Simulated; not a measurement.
Born–Oppenheimer molecular dynamics of C₂H₇B (10 atoms, charge 0, multiplicity 1). It goes on from the last frame of an earlier run, with new velocities.

Computed with RKS PBE-D4/def2-SVP.

| Item | Value |
| --- | --- |
| ensemble | NVE (velocity Verlet) |
| time step | 2.5 fs |
| steps asked | 40 |
| starting velocities drawn for | 700 K |
| seed | 666892 |

First frame:

```xyz
10
Properties=species:S:1:pos:R:3
B 0.002 -0.015 -0.177
H -0.118 -0.026 0.990
C 1.457 0.019 -0.740
H 1.829 -0.976 -0.884
H 1.656 0.434 -1.659
H 2.156 0.432 0.144
C -1.258 -0.120 -0.921
H -1.905 -0.806 -0.434
H -1.703 0.755 -0.513
H -1.296 -0.273 -2.014
```

(1) What does the run give?

(2) What happens to the structure?

(3) How do temperature and energy run in time?

Answers

(1) All steps were run.

| Item | Value |
| --- | --- |
| steps done | 40 |
| time covered | 100 fs |
| mean temperature over the second half | 70723 K |
| spread of the potential energy over the second half | 261.4 meV per atom |
| mean potential energy of the second half above the start | 1675.5 meV per atom |

The conserved energy changed by up to 13000 meV per atom, so the integration failed: the time step of 2.5 fs is too long for the fastest motions that this run met, and the later frames carry no physical meaning.

(2) Parted: B1–H2 1.17 → 2.66 Å, C3–H4 1.07 → 22.56 Å, C3–H5 1.03 → 58.53 Å, C3–H6 1.20 → 27.40 Å, C7–H9 1.06 → 5.08 Å. Joined: H2–C3 2.34 → 1.21 Å. It ends as C2H3B + H + H + H + H. Pairs count as bonded within 1.25 times the sum of covalent radii (0.12 Å more for H–H). The details hang on the random start.

(3) 
```json
{"time (fs)": "0.0", "T (K)": "700", "potential energy less start (eV)": "0.000", "conserved less start (meV/atom)": "0.00"}
{"time (fs)": "2.5", "T (K)": "805", "potential energy less start (eV)": "0.048", "conserved less start (meV/atom)": "15.64"}
{"time (fs)": "5.0", "T (K)": "696", "potential energy less start (eV)": "0.391", "conserved less start (meV/atom)": "38.71"}
{"time (fs)": "7.5", "T (K)": "671", "potential energy less start (eV)": "0.323", "conserved less start (meV/atom)": "29.31"}
{"time (fs)": "10.0", "T (K)": "820", "potential energy less start (eV)": "0.384", "conserved less start (meV/atom)": "50.86"}
{"time (fs)": "12.5", "T (K)": "975", "potential energy less start (eV)": "0.658", "conserved less start (meV/atom)": "94.22"}
{"time (fs)": "15.0", "T (K)": "1247", "potential energy less start (eV)": "0.938", "conserved less start (meV/atom)": "150.31"}
{"time (fs)": "17.5", "T (K)": "1059", "potential energy less start (eV)": "1.257", "conserved less start (meV/atom)": "162.80"}
{"time (fs)": "20.0", "T (K)": "707", "potential energy less start (eV)": "2.285", "conserved less start (meV/atom)": "229.24"}
{"time (fs)": "22.5", "T (K)": "2331", "potential energy less start (eV)": "0.647", "conserved less start (meV/atom)": "233.40"}
{"time (fs)": "25.0", "T (K)": "1847", "potential energy less start (eV)": "5.428", "conserved less start (meV/atom)": "661.47"}
{"time (fs)": "27.5", "T (K)": "10873", "potential energy less start (eV)": "5.193", "conserved less start (meV/atom)": "1571.24"}
{"time (fs)": "30.0", "T (K)": "7719", "potential energy less start (eV)": "8.060", "conserved less start (meV/atom)": "1531.81"}
{"time (fs)": "32.5", "T (K)": "11387", "potential energy less start (eV)": "14.452", "conserved less start (meV/atom)": "2550.24"}
{"time (fs)": "35.0", "T (K)": "40533", "potential energy less start (eV)": "15.194", "conserved less start (meV/atom)": "5638.43"}
{"time (fs)": "37.5", "T (K)": "39391", "potential energy less start (eV)": "15.829", "conserved less start (meV/atom)": "5583.82"}
{"time (fs)": "40.0", "T (K)": "39903", "potential energy less start (eV)": "15.649", "conserved less start (meV/atom)": "5618.75"}
{"time (fs)": "42.5", "T (K)": "42704", "potential energy less start (eV)": "12.626", "conserved less start (meV/atom)": "5606.19"}
{"time (fs)": "45.0", "T (K)": "40308", "potential energy less start (eV)": "13.296", "conserved less start (meV/atom)": "5425.34"}
{"time (fs)": "47.5", "T (K)": "42620", "potential energy less start (eV)": "12.605", "conserved less start (meV/atom)": "5595.34"}
{"time (fs)": "50.0", "T (K)": "40809", "potential energy less start (eV)": "14.746", "conserved less start (meV/atom)": "5622.24"}
{"time (fs)": "52.5", "T (K)": "40814", "potential energy less start (eV)": "14.991", "conserved less start (meV/atom)": "5647.21"}
{"time (fs)": "55.0", "T (K)": "40351", "potential energy less start (eV)": "15.448", "conserved less start (meV/atom)": "5644.99"}
{"time (fs)": "57.5", "T (K)": "40587", "potential energy less start (eV)": "15.207", "conserved less start (meV/atom)": "5645.33"}
{"time (fs)": "60.0", "T (K)": "40318", "potential energy less start (eV)": "15.116", "conserved less start (meV/atom)": "5608.39"}
{"time (fs)": "62.5", "T (K)": "40014", "potential energy less start (eV)": "15.294", "conserved less start (meV/atom)": "5594.81"}
{"time (fs)": "65.0", "T (K)": "39647", "potential energy less start (eV)": "15.791", "conserved less start (meV/atom)": "5606.50"}
{"time (fs)": "67.5", "T (K)": "39598", "potential energy less start (eV)": "15.924", "conserved less start (meV/atom)": "5614.74"}
{"time (fs)": "70.0", "T (K)": "40780", "potential energy less start (eV)": "14.528", "conserved less start (meV/atom)": "5597.34"}
{"time (fs)": "72.5", "T (K)": "42356", "potential energy less start (eV)": "13.314", "conserved less start (meV/atom)": "5638.95"}
{"time (fs)": "75.0", "T (K)": "44542", "potential energy less start (eV)": "11.208", "conserved less start (meV/atom)": "5654.33"}
{"time (fs)": "77.5", "T (K)": "55058", "potential energy less start (eV)": "18.687", "conserved less start (meV/atom)": "7489.74"}
{"time (fs)": "80.0", "T (K)": "107497", "potential energy less start (eV)": "16.455", "conserved less start (meV/atom)": "12689.22"}
{"time (fs)": "82.5", "T (K)": "107027", "potential energy less start (eV)": "16.244", "conserved less start (meV/atom)": "12619.47"}
{"time (fs)": "85.0", "T (K)": "107492", "potential energy less start (eV)": "18.085", "conserved less start (meV/atom)": "12851.70"}
{"time (fs)": "87.5", "T (K)": "111375", "potential energy less start (eV)": "18.436", "conserved less start (meV/atom)": "13288.26"}
{"time (fs)": "90.0", "T (K)": "109685", "potential energy less start (eV)": "19.986", "conserved less start (meV/atom)": "13268.52"}
{"time (fs)": "92.5", "T (K)": "109247", "potential energy less start (eV)": "20.511", "conserved less start (meV/atom)": "13275.66"}
{"time (fs)": "95.0", "T (K)": "109360", "potential energy less start (eV)": "20.514", "conserved less start (meV/atom)": "13287.73"}
{"time (fs)": "97.5", "T (K)": "109235", "potential energy less start (eV)": "20.797", "conserved less start (meV/atom)": "13303.07"}
{"time (fs)": "100.0", "T (K)": "109389", "potential energy less start (eV)": "20.569", "conserved less start (meV/atom)": "13296.17"}
```

Time of the run: 62 s on 2 threads of Arm Neoverse V1, with other jobs on the host, peak memory 0.13 GiB.
